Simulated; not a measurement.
Results of r²SCAN (PAW) for MgSiN2 (Pna2₁, No. 33).

Settings: plane-wave cutoff 560 eV, 6×6×8 k mesh (along the axes of the cell as run), Fermi–Dirac smearing 0.01 eV, scalar-relativistic PAW data made under PBE.

Cell (relaxed at this level):

```
MgN2Si
1.0
    5.27178     0.00000     0.00000
    0.00000     6.45297     0.00000
    0.00000     0.00000     4.98504
Si Mg N
4 4 8
Direct
  0.57011   0.37455   0.99970
  0.42989   0.62545   0.49970
  0.92989   0.87455   0.49970
  0.07011   0.12545   0.99970
  0.58463   0.87720   0.98735
  0.41537   0.12280   0.48735
  0.91537   0.37720   0.48735
  0.08463   0.62280   0.98735
  0.60941   0.84431   0.41022
  0.39059   0.15569   0.91022
  0.89059   0.34431   0.91022
  0.10941   0.65569   0.41022
  0.54842   0.40471   0.34673
  0.45158   0.59529   0.84673
  0.95158   0.90471   0.84673
  0.04842   0.09529   0.34673
```

Q: Give the computed band gap and smallest direct gap on the k points sampled.

A: 
* **band gap**: 4.76 eV (indirect)
* **smallest direct gap on the k points sampled**: 5.18 eV

Static lattice: no zero-point or thermal effects.
